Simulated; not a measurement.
AlBClH₃, SMILES `[AlH2][BH]Cl`. Total charge 0; spin multiplicity 1.

Z-matrix (Å, degrees):
```
Al
B 1 2.129
H 1 1.591 2 120.5
H 1 1.591 2 120.6 3 -178.0
Cl 2 1.756 1 117.3 3 88.7
H 2 1.197 1 129.0 3 -91.3
```

**Question.** List the harmonic frequencies (cm⁻¹, unscaled) at PBE0-D4/def2-TZVP. (An estimate is asked.)

**Answer.** The program gave: 119, 122, 341, 496, 599, 708, 765, 832, 1035, 1905, 1911, 2605.

**Question.** Is this a minimum?

**Answer.** Yes, all 12 modes are real.

**Question.** Give the ideal-gas thermochemistry at 298.15 K and 1 bar (rigid rotor, harmonic oscillator; point group Cs, symmetry number 1).

**Answer.** Zero-point energy 68.4 kJ/mol; H(298) − E = 84.8 kJ/mol; entropy 306.0 J/(mol·K), of which translation 162.9, rotation 104.1, vibration 39.0; G(298) − E = -6.5 kJ/mol.

**Question.** And at 400, 500, 600, 800 and 1000 K?

**Answer.** 
```csv
T (K),H − E (kJ/mol),S (J/mol/K),G − E (kJ/mol)
400,93.1,329.9,-38.9
500,102.2,350.1,-72.9
600,111.9,367.9,-108.8
800,132.9,398.1,-185.5
1000,155.4,423.2,-267.7
```

**Question.** Rotational constants (cm⁻¹)?

**Answer.** 0.9553, 0.09047, 0.08582.

Wall-clock times of runs on this molecule (6 atoms): PBE0-D4/def2-TZVP relaxation, 15 s; PBE0-D4/def2-TZVP vibrational analysis, 46 s. They ran on 2 threads of Arm Neoverse V1. The hosts were shared, and the program was a development build.
